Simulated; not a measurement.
in.yaml

```yaml
crystal:
  periodic: [false, false, false]
  atoms:
    - {symbol: Ga, position_ang: [0.005505, -0.005492, 0.011436]}
    - {symbol: H, position_ang: [0.658009, 0.658614, 1.365305]}
    - {symbol: H, position_ang: [-0.657010, -0.659585, 1.365317]}
    - {symbol: H, position_ang: [-1.051401, 1.048845, -2.184094]}
    - {symbol: H, position_ang: [0.669601, -0.667998, -1.337571]}
basis:
  gaussian: {orbitals: def2-TZVP}
total_charge: 1
magnetization: {spin_polarized: false, initial_magnetization: 2}
hamiltonian: {xc: {name: PBE0}}
correlation: {method: bccd, electrons: outside_noble_gas}
scf: {lower_state_search: light}
output: {forces: true}
```

```sh
$ dft run in.yaml --threads 1 --pin off --events-out ev --progress --plain --max-ram 2393MiB
```

The program prints:

```
520 factors; integrals over basis functions are off by at most 9.3e-4 eV
mean field evaluation 1: about -52421.1789 eV, gradient 1.5e1 eV
mean field evaluation 2: about -52421.1934 eV, gradient 1.5e1 eV
mean field evaluation 4: about -52421.9643 eV, gradient 2.1e0 eV
mean field evaluation 8: about -52421.9712 eV, gradient 1.8e-1 eV
mean field evaluation 16: about -52421.9719 eV, gradient 7.6e-4 eV
mean field -52421.97193329 eV, -1926.4719356595 hartree, gradient 2.2e-6 eV, S^2 2.000000; 0 other end points of the search recorded, 0 dependent functions left out
mean field evaluation 32: about -52384.4393 eV, gradient 1.3e-2 eV
14 core orbitals not correlated: weight in the atoms' cores, before any rotation towards them, 0.998 or more for the frozen orbitals, at most 0.001 for the correlated occupied ones
reference -52383.70825713 eV, -1925.0657714969 hartree; 4, 2 occupied and 54, 56 virtual orbitals, 520 factors
second order -2.00125738 eV of doubles, -0.29276650 eV of singles
cycle   1  -2.68167646 eV  change   -3.9e-1 eV  update   5.4e-2
cycle   2  -2.84259271 eV  change   -1.6e-1 eV  update   2.2e-2
cycle   3  -2.85037813 eV  change   -7.8e-3 eV  update   6.8e-3
cycle   4  -2.85265841 eV  change   -2.3e-3 eV  update   3.4e-3
cycle   5  -2.85327313 eV  change   -6.1e-4 eV  update   1.5e-3
cycle   6  -2.85359816 eV  change   -3.3e-4 eV  update   6.9e-4
cycle   7  -2.85406016 eV  change   -4.6e-4 eV  update   3.8e-4
cycle   8  -2.85415899 eV  change   -9.9e-5 eV  update   1.8e-4
cycle   9  -2.85414195 eV  change    1.7e-5 eV  update   8.3e-5
cycle  10  -2.85417023 eV  change   -2.8e-5 eV  update   3.4e-5
cycle  11  -2.85416977 eV  change    4.5e-7 eV  update   1.4e-5
cycle  12  -2.85416403 eV  change    5.7e-6 eV  update   7.2e-6
cycle  13  -2.85416015 eV  change    3.9e-6 eV  update   3.1e-6
cycle  14  -2.85416119 eV  change   -1.0e-6 eV  update   1.3e-6
cycle  15  -2.85416186 eV  change   -6.7e-7 eV  update   5.4e-7
the calculation of the forces begins
Total energy: -52386.56241899 eV, -1925.1706600106 hartree
Atom 0 at     0.005505    -0.005492     0.011436 Å, force     1.247419    -1.244426    -1.741210 eV/Å
Atom 1 at     0.658009     0.658614     1.365305 Å, force    -0.072279     0.421956     0.395299 eV/Å
Atom 2 at    -0.657010    -0.659585     1.365317 Å, force    -0.422126     0.071263     0.395302 eV/Å
Atom 3 at    -1.051401     1.048845    -2.184094 Å, force    -0.052865     0.052739     0.137202 eV/Å
Atom 4 at     0.669601    -0.667998    -1.337571 Å, force    -0.700150     0.698469     0.813406 eV/Å
Dipole moment:    -0.149110     0.148751     0.089714 e Å
```

Forces (eV/Å):
```
Ga   1.247 -1.244 -1.741
H   -0.072  0.422  0.395
H   -0.422  0.071  0.395
H   -0.053  0.053  0.137
H   -0.700  0.698  0.813
```

Ran on 1 thread of INTEL XEON PLATINUM 8581C, shared host: 7 s wall, 0.35 GiB peak host memory.

Hardware used: one thread of Intel Xeon Platinum 8581C. The machine was shared with other jobs. The program was a development build.
